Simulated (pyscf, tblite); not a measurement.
## Routes from `[ClH]` + `[Cl][Si][Cl]` [singlet]

Candidate steps break at most two bonds and form at most two. Each was searched with GFN2-xTB (tblite) first. Structures and frequencies: ωB97X-D3(BJ)/def2-SVP in PySCF. Correlated levels are frozen-core, on RHF or UHF. ΔMP2 is the change of the MP2 total energy from the triple- to the quadruple-zeta basis. Energies: CCSD(T)/def2-TZVPP + ΔMP2(QZVPP), kcal/mol, from the separated reactants, singlet surface.

```json
[
 {"products": "Cl–Si:–Cl [singlet] + HCl", "type": "four-centre exchange", "ΔE‡": "11.0", "ΔE": "0.0", "ΔG‡ 298 K": "19.4", "ΔG‡ 900 K": "39.5", "ν‡ (cm⁻¹)": "687i"},
 {"products": "Cl–SiH(Cl)–Cl", "type": "insertion", "ΔE‡": "16.2", "ΔE": "-57.0", "ΔG‡ 298 K": "24.5", "ΔG‡ 900 K": "43.7", "ν‡ (cm⁻¹)": "1218i"}
]
```

Row 1: On the reactant side the descent ends in a complex, 4.8 kcal/mol under the separated species and 11.4 kcal/mol under the saddle at ωB97X-D3(BJ)/def2-TZVP. On the product side the descent ends in a complex, 4.8 kcal/mol under the separated species and 11.4 kcal/mol under the saddle at ωB97X-D3(BJ)/def2-TZVP. Row 2: On the reactant side the descent ends in a complex, 4.0 kcal/mol under the separated species and 18.5 kcal/mol under the saddle at ωB97X-D3(BJ)/def2-TZVP. 

Candidates for which no direct saddle was found, with how the search ended (this doesn't prove that none exists):
- Cl–Cl + :HSi–Cl: search ended on a saddle between other species

Plain bond fissions and candidates not yet searched are not listed, and one of them may be faster. Each barrier is that of the saddle found; lower ones may exist. The CCSD(T) − MP2 part came from the unnamed code, without density fitting, on the same reference.
